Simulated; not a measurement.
System: diamond-structure Ge. Method: PBE (plane waves, PAW).

Run with plane-wave cutoff 500 eV, 3×3×3 k mesh, Fermi–Dirac smearing 0.05 eV, cell of 64 sites, scalar-relativistic PAW data made under PBE.

Give the computed vacancy formation energy and vacancy formation energy before relaxation.


* **vacancy formation energy**: 2.30 eV
* **vacancy formation energy before relaxation**: 2.62 eV

Note: the vacancy is neutral, without spin, and relaxed from the ideal cell, whose symmetry can bar a Jahn–Teller distortion; the defect's distortion and the cell size are not converged; energies are extrapolated to zero smearing, and mesh and cell size move such values by some tenths of an eV.

The computed numbers hold no vibrational or temperature effects.

The program is a code for electronic structure.
